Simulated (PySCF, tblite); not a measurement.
# C₃H₇NO: protonation, NMR shifts, electronic excitations, part 3 of 4

tblite 0.8.0 and PySCF 2.14.0. Atoms count from 0. The steps go on from the part before.

## (21) Single point (C3H8NO+, CCC([NH3+])=O): wB97X-D3(BJ)/def2-TZVP in water

Geometry: PBE0-D3(BJ)/def2-SVP.

The job: settings as JSON, then the geometry in Å.

```
{"job": {"kind": "sp", "xc": "wB97X", "basis": "def2-TZVP", "d3": "d3bj", "grid": 2, "solvent": "water"}, "charge": 1, "multiplicity": 1}
C     -1.579300    -0.692348     0.454878
C     -0.343518    -0.337314    -0.354061
C      0.669569     0.393119     0.447296
N      1.982070     0.734742    -0.381216
O      0.685916     0.762121     1.559751
H     -1.325991    -1.346127     1.300277
H     -2.066841     0.208523     0.850826
H     -2.297003    -1.219760    -0.186060
H     -0.593023     0.295742    -1.226768
H      0.144608    -1.234758    -0.778094
H      1.780132     1.282932    -1.228541
H      2.603332     1.284245     0.229064
H      2.481612    -0.116003    -0.675147
```

The log of the run:

```text
final grid: 98800 points
cycle   1  E = -249.1629771515  dE = -4.090e-03  |g| = 6.635e-02  |ddm| = 3.096e-01
cycle   2  E = -249.1629431310  dE =  3.402e-05  |g| = 7.945e-02  |ddm| = 1.025e-01
cycle   3  E = -249.1640030939  dE = -1.060e-03  |g| = 7.517e-03  |ddm| = 4.072e-02
cycle   4  E = -249.1640330858  dE = -2.999e-05  |g| = 2.783e-03  |ddm| = 2.602e-02
cycle   5  E = -249.1640353786  dE = -2.293e-06  |g| = 6.466e-04  |ddm| = 4.798e-03
cycle   6  E = -249.1640355031  dE = -1.245e-07  |g| = 1.802e-04  |ddm| = 1.685e-03
cycle   7  E = -249.1640355126  dE = -9.515e-09  |g| = 5.601e-05  |ddm| = 5.611e-04
converged SCF energy = -249.1640355126
```

Wall time 14 s (1 thread of Arm Neoverse N1, shared host); peak memory 0.8 GiB.

## (22) Single point (C₃H₈NO+, CCC([NH3+])=O): wB97X-D3(BJ)/def2-TZVP in dimethylsulfoxide

Geometry: PBE0-D3(BJ)/def2-SVP.

Settings changed since step 21:

```diff
@@ -1,2 +1,2 @@
-{"job": {"kind": "sp", "xc": "wB97X", "basis": "def2-TZVP", "d3": "d3bj", "grid": 2, "solvent": "water"}, "charge": 1, "multiplicity": 1}
+{"job": {"kind": "sp", "xc": "wB97X", "basis": "def2-TZVP", "d3": "d3bj", "grid": 2, "solvent": "dimethylsulfoxide"}, "charge": 1, "multiplicity": 1}
 C     -1.579300    -0.692348     0.454878
```

The log of the run:

```text
final grid: 98800 points
cycle   1  E = -249.1618583452  dE = -3.985e-03  |g| = 6.561e-02  |ddm| = 3.061e-01
cycle   2  E = -249.1618169108  dE =  4.143e-05  |g| = 7.874e-02  |ddm| = 1.010e-01
cycle   3  E = -249.1628574270  dE = -1.041e-03  |g| = 7.362e-03  |ddm| = 4.031e-02
cycle   4  E = -249.1628860940  dE = -2.867e-05  |g| = 2.740e-03  |ddm| = 2.540e-02
cycle   5  E = -249.1628883156  dE = -2.222e-06  |g| = 6.393e-04  |ddm| = 4.722e-03
cycle   6  E = -249.1628884371  dE = -1.215e-07  |g| = 1.774e-04  |ddm| = 1.662e-03
cycle   7  E = -249.1628884463  dE = -9.240e-09  |g| = 5.530e-05  |ddm| = 5.527e-04
converged SCF energy = -249.1628884463
```

Run time: 14 s. Hardware: 1 thread of Arm Neoverse N1, shared host; peak memory 0.79 GiB.

## (23) Protonation: wB97X-D3(BJ)/def2-TZVP

This step combines the energies above: geometries from PBE0-D3(BJ)/def2-SVP, zero-point and thermal terms from PBE0-D3(BJ)/def2-SVP.

The job: settings as JSON, then the geometry in Å.

```
{"job": {"kind": "pa", "geom": {"xc": "PBE0", "basis": "def2-SVP", "d3": "d3bj", "grid": 1}, "hess": 1, "level": {"xc": "wB97X", "basis": "def2-TZVP", "d3": "d3bj", "solvents": ["water", "dimethylsulfoxide"]}}, "charge": 0, "multiplicity": 1}
C     -1.510525    -0.723547     0.281616
C     -0.276568    -0.268869    -0.470202
C      0.714235     0.464294     0.420459
N      1.817527     0.936322    -0.222054
O      0.541484     0.619299     1.611048
H     -1.237027    -1.383281     1.116964
H     -2.044095     0.134545     0.714296
H     -2.199853    -1.264942    -0.382415
H     -0.544386     0.398017    -1.308757
H      0.247694    -1.126217    -0.928352
H      1.971238     0.795991    -1.209154
H      2.521199     1.415327     0.323414
```

Output (the driver's rows laid out field by field):

```text
protonation site by site, wB97X-D3(BJ)/def2-TZVP // PBE0-D3(BJ)/def2-SVP

row 1
  formula                 C3H8NO
  charge                  1
  multiplicity            1
  smiles                  CCC(=[NH2+])O
  kept                    yes
  pieces                  1
  point_group             C1
  atom                    4
  element                 O
  electronic              917.92
  enthalpy                888.54
  free_energy             852.07
  solution                water 1076.28, dimethylsulfoxide 1074.45
  share_gas               1.0
  share_solution          water 0.9998, dimethylsulfoxide 0.9999

row 2
  formula                 C3H8NO
  charge                  1
  multiplicity            1
  smiles                  CCC([NH3+])=O
  kept                    yes
  pieces                  1
  point_group             C1
  atom                    3
  element                 N
  electronic              845.64
  enthalpy                817.84
  free_energy             786.84
  solution                water 1054.59, dimethylsulfoxide 1052.14
  share_gas               3.734e-12
  share_solution          water 0.0001585, dimethylsulfoxide 0.0001234
```

Run time: 18 min. Hardware: 1 thread of Arm Neoverse N1, shared host; peak memory 0.79 GiB.

Energy given off on adding a proton (kJ/mol, gas phase, 298 K for the thermal columns):

| site | product | electronic | enthalpy | free energy |
| --- | --- | --- | --- | --- |
| O4 | CCC(=[NH2+])O | 917.9 | 888.5 | 852.1 |
| N3 | CCC([NH3+])=O | 845.6 | 817.8 | 786.8 |

Free energies in a continuum (kJ/mol, same sign; the bare proton is left unsolvated, so these are no solution acidities or basicities): dimethylsulfoxide: O4 1074.5, N3 1052.1; water: O4 1076.3, N3 1054.6.

## (24) NMR shifts: GIAO PBE0/pcSseg-1

Settings changed since step 23:

```diff
@@ -1,2 +1,2 @@
-{"job": {"kind": "pa", "geom": {"xc": "PBE0", "basis": "def2-SVP", "d3": "d3bj", "grid": 1}, "hess": 1, "level": {"xc": "wB97X", "basis": "def2-TZVP", "d3": "d3bj", "solvents": ["water", "dimethylsulfoxide"]}}, "charge": 0, "multiplicity": 1}
+{"job": {"kind": "nmr", "xc": "PBE0", "basis": "pcSseg-1", "pop": false}, "charge": 0, "multiplicity": 1}
 C     -1.510525    -0.723547     0.281616
```

Method: GIAO PBE0/pcSseg-1 NMR shielding, non-relativistic, gas phase.

The log of the run:

```text
coarse grid: 9752 points
cycle   1  E = -248.0381661056  dE =  6.365e-01  |g| = 8.396e-01  |ddm| = 2.917e+00
cycle   2  E = -247.5663101382  dE =  4.719e-01  |g| = 1.747e+00  |ddm| = 2.529e+00
cycle   3  E = -248.1738371759  dE = -6.075e-01  |g| = 2.036e-01  |ddm| = 1.978e+00
cycle   4  E = -248.1819512920  dE = -8.114e-03  |g| = 7.335e-02  |ddm| = 1.768e-01
cycle   5  E = -248.1830036124  dE = -1.052e-03  |g| = 1.434e-02  |ddm| = 4.507e-02
cycle   6  E = -248.1830448264  dE = -4.121e-05  |g| = 5.173e-03  |ddm| = 1.271e-02
cycle   7  E = -248.1830506290  dE = -5.803e-06  |g| = 9.957e-04  |ddm| = 4.358e-03
final grid: 93432 points
cycle   8  E = -248.2198837355  dE = -9.013e-06  |g| = 1.255e-02  |ddm| = 1.866e-02
cycle   9  E = -248.2198081956  dE =  7.554e-05  |g| = 2.365e-02  |ddm| = 2.521e-02
cycle  10  E = -248.2199138398  dE = -1.056e-04  |g| = 2.252e-03  |ddm| = 1.788e-02
cycle  11  E = -248.2199149476  dE = -1.108e-06  |g| = 1.174e-04  |ddm| = 1.748e-03
cycle  12  E = -248.2199149505  dE = -2.899e-09  |g| = 5.890e-05  |ddm| = 2.032e-04
cycle  13  E = -248.2199149513  dE = -7.359e-10  |g| = 1.583e-05  |ddm| = 6.023e-05
converged SCF energy = -248.2199149513

GIAO shielding tensors (ppm)
atom      isotropic    diamagn.    paramagn.     s11        s22        s33       span
  0 C      174.926     244.875     -69.949    168.709    174.133    181.937     13.228
  1 C      156.313     252.274     -95.961    138.668    150.265    180.006     41.337
  2 C       12.166     246.779    -234.613    -80.508     21.737     95.269    175.777
  3 N      154.016     323.011    -168.995     57.890    151.252    252.906    195.016
  4 O      -91.491     401.639    -493.130   -416.656   -204.089    346.273    762.928
  5 H       29.989      29.026       0.964     25.903     27.933     36.131     10.227
  6 H       30.109      29.029       1.080     26.091     27.907     36.328     10.237
  7 H       30.564      28.234       2.330     26.048     28.231     37.414     11.366
  8 H       29.401      31.517      -2.116     24.828     29.703     33.672      8.845
  9 H       29.384      31.364      -1.980     24.835     29.576     33.741      8.906
 10 H       26.847      32.346      -5.499     22.371     25.990     32.182      9.811
 11 H       26.976      30.216      -3.240     22.414     23.134     35.378     12.964
```

Wall time 11 s (1 thread of Arm Neoverse N1, shared host); peak memory 0.56 GiB.

The references, computed at this level on geometries of the same kind, shield at (ppm): ¹H TMS 31.27, ¹³C TMS 184.4, ¹⁵N NH3 265.7, ¹⁷O H2O 334.6. Their shielding less the atom's gives the shift. The references are single molecules in the gas phase, so shifts against H2O, NH3, PH3, H3PO4 or CFCl3 are not on the usual liquid scales and can be off by tens of ppm. Atoms listed in one row are averaged.

| atoms | environment | σ (ppm) | δ (ppm) | δ scaled to CDCl3 |
| --- | --- | --- | --- | --- |
| C2 | amide carbonyl carbon | 12.2 | 172.2 | 166.7 |
| C1 | sp3 CH2 α to a carbonyl | 156.3 | 28.1 | 26.8 |
| C0 | methyl carbon | 174.9 | 9.5 | 8.7 |
| H10 | hydrogen on an amide-type nitrogen | 26.85 | 4.42 | – |
| H11 | hydrogen on an amide-type nitrogen | 26.98 | 4.29 | – |
| H8, H9 | hydrogen on an sp3 CH2 α to a carbonyl | 29.39 | 1.87 | 1.99 |
| H5, H6, H7 | hydrogen on a methyl carbon | 30.22 | 1.05 | 1.21 |
| N3 | amide-type nitrogen | 154.0 | 111.7 | – |
| O4 | amide-type carbonyl oxygen | -91.5 | 426.1 | – |

The scaled column applies a straight-line fit of computed shieldings to shifts measured in CDCl3 (root-mean-square error 0.21 ppm for H, 2.0 ppm for C).

## (25) Electronic excitations: TDDFT PBE0/def2-SVPD

Settings changed since step 24:

```diff
@@ -1,2 +1,2 @@
-{"job": {"kind": "nmr", "xc": "PBE0", "basis": "pcSseg-1", "pop": false}, "charge": 0, "multiplicity": 1}
+{"job": {"kind": "uv", "xc": "PBE0", "basis": "def2-SVPD", "nstates": 6, "ntriplets": 0}, "charge": 0, "multiplicity": 1}
 C     -1.510525    -0.723547     0.281616
```

Method: TDDFT PBE0/def2-SVPD, vertical, gas phase, core orbitals frozen in the response.

The log of the run:

```text
coarse grid: 9752 points
cycle   1  E = -247.9082719891  dE =  5.893e-01  |g| = 8.061e-01  |ddm| = 4.308e+00
cycle   2  E = -247.4199815818  dE =  4.883e-01  |g| = 1.738e+00  |ddm| = 3.050e+00
cycle   3  E = -248.0409551241  dE = -6.210e-01  |g| = 1.858e-01  |ddm| = 2.467e+00
cycle   4  E = -248.0477451334  dE = -6.790e-03  |g| = 7.368e-02  |ddm| = 2.517e-01
cycle   5  E = -248.0488751922  dE = -1.130e-03  |g| = 1.302e-02  |ddm| = 8.061e-02
cycle   6  E = -248.0489102407  dE = -3.505e-05  |g| = 4.775e-03  |ddm| = 1.990e-02
cycle   7  E = -248.0489154610  dE = -5.220e-06  |g| = 8.307e-04  |ddm| = 6.324e-03
final grid: 93432 points
cycle   8  E = -248.0848456586  dE = -1.100e-05  |g| = 1.169e-02  |ddm| = 7.900e-02
cycle   9  E = -248.0847767485  dE =  6.891e-05  |g| = 2.207e-02  |ddm| = 3.268e-02
cycle  10  E = -248.0848730861  dE = -9.634e-05  |g| = 2.172e-03  |ddm| = 2.200e-02
cycle  11  E = -248.0848741675  dE = -1.081e-06  |g| = 8.462e-05  |ddm| = 2.401e-03
cycle  12  E = -248.0848741692  dE = -1.777e-09  |g| = 4.371e-05  |ddm| = 2.830e-04
cycle  13  E = -248.0848741697  dE = -4.330e-10  |g| = 1.471e-05  |ddm| = 7.629e-05
converged SCF energy = -248.0848741697

Static polarisability (au): isotropic 49.932, principal 39.140 51.978 58.677

Singlet excitations
state   eV       nm        f      main configurations
  1   5.7241    216.6   0.00023   H->L+1 0.94
  2   6.7801    182.9   0.02445   H->L 0.94
  3   7.0801    175.1   0.00984   H-1->L 0.92
  4   7.3879    167.8   0.05570   H->L+2 0.48, H-1->L+1 0.46
  5   7.7358    160.3   0.07167   H->L+2 0.46, H-1->L+1 0.34, H->L+3 0.12
  6   8.0253    154.5   0.00293   H-1->L+2 0.90
```

Run time: 18 s. Hardware: 1 thread of Arm Neoverse N1, shared host; peak memory 0.72 GiB.

Frontier orbitals and where they lie:

| orbital | eV | atoms |
| --- | --- | --- |
| HOMO−3 | -10.22 | C0 34 %, H7 14 %, C1 13 % |
| HOMO−2 | -9.69 | C0 24 %, C1 23 %, H6 10 % |
| HOMO−1 | -7.92 | N3 48 %, O4 32 %, C2 10 % |
| HOMO | -7.40 | O4 69 %, C2 10 %, C1 10 % |
| LUMO | 0.50 | H10 20 %, C1 15 %, C2 13 % |
| LUMO+1 | 0.58 | C2 34 %, O4 26 %, N3 12 % |
| LUMO+2 | 1.18 | C0 22 %, H7 12 %, H10 10 % |

With each of the 6 states as a Gaussian band of 0.4 eV half-width at 1/e, the curve within the window shown has maxima at 164 nm (ε 4,400) L/(mol cm). Beyond the last state computed it falls off for lack of states. The curve at chosen wavelengths:

(nm, ε (L/mol/cm)): (149, 408), (153, 1426), (156, 2597), (160, 3979), (164, 4416), (168, 3925), (171, 3271), (175, 2442), (179, 1863), (182, 1544), (186, 1145), (190, 748), (194, 415), (197, 240), (201, 102), (205, 41), (209, 19), (212, 13), (216, 10), (220, 9), (223, 8), (227, 6), (231, 4), (235, 3), (238, 2), (242, 1)

Further results of this job:

| property | computed |
| --- | --- |
| dipole moment (D) | 3.80 |
| polarisability (Å³) | 7.40 |
| HOMO–LUMO gap (eV) | 7.91 |
| −ε(HOMO) (eV) | 7.40 |

## (26) NMR shifts (C3H8NO+, CCC(=[NH2+])O): GIAO PBE0/pcSseg-1

The job: settings as JSON, then the geometry in Å.

```
{"job": {"kind": "nmr", "xc": "PBE0", "basis": "pcSseg-1", "pop": false}, "charge": 1, "multiplicity": 1}
C     -1.390047    -0.739940     0.352426
C     -0.520859     0.175252    -0.493384
C      0.824134     0.451149     0.092052
N      1.748108     1.088781    -0.568820
O      1.128708     0.082075     1.288969
H     -0.943613    -1.738669     0.479097
H     -1.618491    -0.304667     1.339753
H     -2.359184    -0.888202    -0.141952
H     -1.005921     1.156831    -0.643494
H     -0.365829    -0.237648    -1.504332
H      1.583934     1.413878    -1.516666
H      2.652094     1.282016    -0.139711
H      0.394032    -0.390167     1.718586
```

Method: GIAO PBE0/pcSseg-1 NMR shielding, non-relativistic, gas phase.

The log of the run:

```text
coarse grid: 10368 points
cycle   1  E = -248.4578149785  dE =  9.516e-01  |g| = 5.969e-01  |ddm| = 2.986e+00
cycle   2  E = -248.3826374967  dE =  7.518e-02  |g| = 8.928e-01  |ddm| = 9.285e-01
cycle   3  E = -248.5259591382  dE = -1.433e-01  |g| = 1.076e-01  |ddm| = 5.586e-01
cycle   4  E = -248.5278443298  dE = -1.885e-03  |g| = 4.783e-02  |ddm| = 9.720e-02
cycle   5  E = -248.5282960842  dE = -4.518e-04  |g| = 1.076e-02  |ddm| = 3.235e-02
cycle   6  E = -248.5283183865  dE = -2.230e-05  |g| = 3.579e-03  |ddm| = 8.755e-03
cycle   7  E = -248.5283212693  dE = -2.883e-06  |g| = 4.904e-04  |ddm| = 2.708e-03
final grid: 98800 points
cycle   8  E = -248.5633737331  dE = -2.436e-05  |g| = 9.818e-03  |ddm| = 2.042e-02
cycle   9  E = -248.5633505578  dE =  2.318e-05  |g| = 1.487e-02  |ddm| = 1.478e-02
cycle  10  E = -248.5633932286  dE = -4.267e-05  |g| = 1.636e-03  |ddm| = 9.248e-03
cycle  11  E = -248.5633937949  dE = -5.663e-07  |g| = 1.284e-04  |ddm| = 1.138e-03
cycle  12  E = -248.5633937964  dE = -1.537e-09  |g| = 1.069e-04  |ddm| = 1.607e-04
cycle  13  E = -248.5633937986  dE = -2.246e-09  |g| = 2.028e-05  |ddm| = 6.927e-05
cycle  14  E = -248.5633937987  dE = -7.691e-11  |g| = 6.120e-06  |ddm| = 1.515e-05
converged SCF energy = -248.5633937987

GIAO shielding tensors (ppm)
atom      isotropic    diamagn.    paramagn.     s11        s22        s33       span
  0 C      180.677     249.473     -68.796    175.354    176.712    189.965     14.611
  1 C      156.750     253.314     -96.564    141.623    148.923    179.703     38.080
  2 C       -6.656     252.121    -258.778    -90.039    -38.524    108.594    198.633
  3 N      122.832     322.023    -199.191      6.746    178.207    183.544    176.797
  4 O      119.474     389.487    -270.013    -60.469    143.763    275.129    335.597
  5 H       29.919      29.605       0.314     25.638     27.193     36.926     11.288
  6 H       29.998      29.648       0.350     25.666     27.666     36.662     10.997
  7 H       28.991      27.080       1.911     23.985     26.045     36.942     12.957
  8 H       28.238      29.582      -1.344     23.189     27.534     33.990     10.801
  9 H       28.319      30.480      -2.161     23.130     28.076     33.752     10.621
 10 H       24.618      29.640      -5.022     20.054     23.786     30.013      9.959
 11 H       24.251      27.500      -3.248     19.498     21.442     31.814     12.316
 12 H       22.688      31.666      -8.978     15.689     24.665     27.711     12.022
```

Run time: 13 s. Hardware: 1 thread of Arm Neoverse N1, shared host; peak memory 0.63 GiB.

Shifts follow as δ = σ(reference) − σ, with reference shieldings (ppm) from runs at the same level and on the same kind of geometry: ¹H TMS 31.27, ¹³C TMS 184.4, ¹⁵N NH3 265.7, ¹⁷O H2O 334.6. The references are single molecules in the gas phase, so shifts against H2O, NH3, PH3, H3PO4 or CFCl3 are not on the usual liquid scales and can be off by tens of ppm. Atoms listed in one row are averaged.

| atoms | environment | σ (ppm) | δ (ppm) |
| --- | --- | --- | --- |
| C2 | C=N carbon | -6.7 | 191.1 |
| C1 | sp3 CH2 | 156.7 | 27.7 |
| C0 | methyl carbon | 180.7 | 3.7 |
| H12 | hydrogen on an oxygen bonded to C | 22.69 | 8.58 |
| H11 | hydrogen on a nitrogen bonded to C | 24.25 | 7.02 |
| H10 | hydrogen on a nitrogen bonded to C | 24.62 | 6.65 |
| H8, H9 | hydrogen on an sp3 CH2 | 28.28 | 2.99 |
| H5, H6, H7 | hydrogen on a methyl carbon | 29.64 | 1.63 |
| N3 | nitrogen bonded to C, 2 H | 122.8 | 142.8 |
| O4 | oxygen bonded to C, H | 119.5 | 215.1 |

## (27) Electronic excitations (C₃H₈NO+, CCC(=[NH2+])O): TDDFT PBE0/def2-SVPD

Settings changed since step 26:

```diff
@@ -1,2 +1,2 @@
-{"job": {"kind": "nmr", "xc": "PBE0", "basis": "pcSseg-1", "pop": false}, "charge": 1, "multiplicity": 1}
+{"job": {"kind": "uv", "xc": "PBE0", "basis": "def2-SVPD", "nstates": 6, "ntriplets": 0}, "charge": 1, "multiplicity": 1}
 C     -1.390047    -0.739940     0.352426
```

Level: TDDFT PBE0/def2-SVPD, vertical, gas phase, core orbitals frozen in the response.

The log of the run:

```text
coarse grid: 10368 points
cycle   1  E = -248.3299755521  dE =  9.029e-01  |g| = 5.724e-01  |ddm| = 4.635e+00
cycle   2  E = -248.2581894032  dE =  7.179e-02  |g| = 8.569e-01  |ddm| = 1.585e+00
cycle   3  E = -248.3958716162  dE = -1.377e-01  |g| = 1.033e-01  |ddm| = 9.396e-01
cycle   4  E = -248.3976916917  dE = -1.820e-03  |g| = 4.537e-02  |ddm| = 1.729e-01
cycle   5  E = -248.3981176245  dE = -4.259e-04  |g| = 1.058e-02  |ddm| = 5.826e-02
cycle   6  E = -248.3981402266  dE = -2.260e-05  |g| = 3.324e-03  |ddm| = 1.844e-02
cycle   7  E = -248.3981427722  dE = -2.546e-06  |g| = 5.092e-04  |ddm| = 4.353e-03
final grid: 98800 points
cycle   8  E = -248.4324081754  dE = -2.978e-05  |g| = 9.154e-03  |ddm| = 1.087e-01
cycle   9  E = -248.4323877343  dE =  2.044e-05  |g| = 1.374e-02  |ddm| = 2.608e-02
cycle  10  E = -248.4324260130  dE = -3.828e-05  |g| = 1.556e-03  |ddm| = 1.502e-02
cycle  11  E = -248.4324265493  dE = -5.363e-07  |g| = 1.250e-04  |ddm| = 1.762e-03
cycle  12  E = -248.4324265511  dE = -1.794e-09  |g| = 9.788e-05  |ddm| = 3.668e-04
cycle  13  E = -248.4324265531  dE = -1.985e-09  |g| = 2.021e-05  |ddm| = 1.107e-04
cycle  14  E = -248.4324265532  dE = -8.066e-11  |g| = 4.988e-06  |ddm| = 2.982e-05
converged SCF energy = -248.4324265532

Static polarisability (au): isotropic 45.166, principal 34.406 45.354 55.737

Singlet excitations
state   eV       nm        f      main configurations
  1   7.4867    165.6   0.11029   H->L 0.86, H-2->L 0.12
  2   7.6983    161.1   0.00229   H-1->L 0.92
  3   8.2888    149.6   0.14884   H-2->L 0.67, H-3->L 0.19, H->L 0.10
  4   8.3751    148.0   0.03427   H-3->L 0.76, H-2->L 0.18
  5   8.6629    143.1   0.00120   H-4->L 0.88
  6   9.1970    134.8   0.00236   H->L+1 0.96
```

It took 22 s on 1 thread of Arm Neoverse N1, shared host; peak memory 0.82 GiB.

The orbitals next to the gap, with their largest atomic shares:

| orbital | eV | atoms |
| --- | --- | --- |
| HOMO−3 | -16.23 | C0 38 %, C1 32 %, H7 8 % |
| HOMO−2 | -15.49 | O4 20 %, C0 20 %, N3 15 % |
| HOMO−1 | -15.40 | C0 36 %, H7 17 %, C1 14 % |
| HOMO | -14.73 | N3 36 %, C0 12 %, O4 11 % |
| LUMO | -6.29 | C2 43 %, N3 20 %, O4 18 % |
| LUMO+1 | -4.16 | C2 17 %, O4 14 %, H10 12 % |
| LUMO+2 | -3.46 | O4 18 %, H10 15 %, H11 13 % |

With each of the 6 states as a Gaussian band of 0.4 eV half-width at 1/e, the curve within the window shown has maxima at 165 nm (ε 4,700), 150 nm (ε 7,500) L/(mol cm). Beyond the last state computed it falls off for lack of states. The curve at chosen wavelengths:

(nm, ε (L/mol/cm)): (131, 56), (133, 93), (135, 148), (137, 287), (139, 668), (141, 1505), (143, 2915), (145, 4717), (147, 6398), (149, 7362), (151, 7314), (153, 6447), (155, 5298), (156, 4794), (158, 4154), (160, 4055), (162, 4309), (164, 4600), (166, 4657), (168, 4360), (170, 3748), (172, 2961), (174, 2158), (176, 1459), (178, 919), (180, 542)

Further results of this job:

| property | computed |
| --- | --- |
| polarisability (Å³) | 6.69 |
| HOMO–LUMO gap (eV) | 8.44 |
| −ε(HOMO) (eV) | 14.73 |

(Continued in part 4 of 4.)
